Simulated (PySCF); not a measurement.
One formula, C6H12, several structures.

PySCF, CAM-B3LYP/def2-SVPD, density fitting, gas phase; each molecule at its own PBE0-D3(BJ)/def2-SVP geometry, one conformer. Singlet excitations by full TDDFT with frozen cores, triplets by Tamm–Dancoff TDDFT and ionisation energies by ΔSCF, from the lowest of the holes tried. 

Torsions of the conformers computed, which needn't be the lowest (atom-mapped SMILES):
- `[CH3:1]/[CH:2]=[CH:3]/[CH2:4][CH2:5][CH3:6]`: C2–C3–C4–C5 -120°, C3–C4–C5–C6 65°
- `[CH2:1]=[CH:2][C@H:3]([CH3:4])[CH2:5][CH3:6]`: C1–C2–C3–C4 -117°, C2–C3–C5–C6 -62°
- `[CH3:1][CH2:2][CH:3]=[C:4]([CH3:5])[CH3:6]`: C1–C2–C3–C4 -113°
- `[CH2:1]=[CH:2][CH2:3][CH:4]([CH3:5])[CH3:6]`: C1–C2–C3–C4 -122°, C2–C3–C4–C5 62°
- `[CH3:1][CH2:2]/[CH:3]=[CH:4]/[CH2:5][CH3:6]`: C1–C2–C3–C4 118°, C3–C4–C5–C6 118°

Reference: `C/C=C/CCC`, with HOMO energy -8.23 eV, LUMO energy 1.45 eV, lowest singlet excitation 6.93 eV, lowest triplet excitation 4.30 eV, mean polarisability 76.6 au, dipole moment 0.03 D and vertical ionisation energy 9.02 eV.

Changes against it:

```
   molecule  Δ electronic energy (kcal/mol)  Δ HOMO energy (eV)  Δ LUMO energy (eV)  Δ lowest singlet excitation (eV)  Δ lowest triplet excitation (eV)  Δ mean polarisability (au)  Δ dipole moment (D)  Δ vertical ionisation energy (eV)
  C=CCC(C)C                            +1.8               -0.45               -0.07                             +0.37                             +0.05                        -0.9                +0.36                              +0.53
CC(C)=C(C)C                            -1.7               +0.60               -0.14                             -0.81                             -0.16                        +0.7                -0.03                              -0.69
   C1CCCCC1                           -20.3               -1.53                0.00                             +1.42                             +3.84                        -6.7                -0.03                              +1.53
  CC/C=C/CC                            +0.3               -0.04               -0.04                             +0.12                             +0.02                        +1.1                -0.01                              +0.01
```

Rows whose labels were lost:

```json
{"row": "P", "Δ electronic energy (kcal/mol)": "+1.6", "Δ HOMO energy (eV)": "-1.40", "Δ LUMO energy (eV)": "-0.12", "Δ lowest singlet excitation (eV)": "+1.22", "Δ lowest triplet excitation (eV)": "+3.69", "Δ mean polarisability (au)": "-5.6", "Δ dipole moment (D)": "-0.01", "Δ vertical ionisation energy (eV)": "+1.32"}
{"row": "Q", "Δ electronic energy (kcal/mol)": "-1.6", "Δ HOMO energy (eV)": "+0.30", "Δ LUMO energy (eV)": "-0.15", "Δ lowest singlet excitation (eV)": "-0.49", "Δ lowest triplet excitation (eV)": "-0.06", "Δ mean polarisability (au)": "+0.7", "Δ dipole moment (D)": "+0.24", "Δ vertical ionisation energy (eV)": "-0.36"}
{"row": "R", "Δ electronic energy (kcal/mol)": "+2.1", "Δ HOMO energy (eV)": "-0.50", "Δ LUMO energy (eV)": "-0.03", "Δ lowest singlet excitation (eV)": "+0.45", "Δ lowest triplet excitation (eV)": "+0.09", "Δ mean polarisability (au)": "-1.1", "Δ dipole moment (D)": "+0.31", "Δ vertical ionisation energy (eV)": "+0.55"}
```

Question: Which row belongs to which of `CC1(C)CCC1`, `C=C[C@H](C)CC` and `CCC=C(C)C`?

Answer: P = `CC1(C)CCC1`, Q = `CCC=C(C)C` and R = `C=C[C@H](C)CC`. P and Q are told apart most clearly by the lowest triplet excitation (+3.69 against -0.06 eV); P and R are told apart most clearly by the lowest triplet excitation (+3.69 against +0.09 eV); Q and R are told apart most clearly by the lowest singlet excitation (-0.49 against +0.45 eV); R comes close to the labelled row of `C=CCC(C)C` in every column.

Question: Which row has the smallest HOMO–LUMO gap and which the largest, and does the HOMO or the LUMO shift more there?

Answer: Smallest, counted from the reference: `CC(C)=C(C)C`, -0.74 eV (HOMO +0.60, LUMO -0.14), the larger shift being that of the HOMO. Largest: `C1CCCCC1`, +1.53 eV (HOMO -1.53, LUMO 0.00), the larger shift being that of the HOMO.

Run times: 8 timed runs behind this (TDDFT CAM-B3LYP/def2-SVPD; inputs of 18 atoms) took 52 s to 2.8 min of wall time each (median 2.1 min), on one thread of Intel Xeon Platinum 8259CL (where recorded). Some hosts were shared with other jobs.
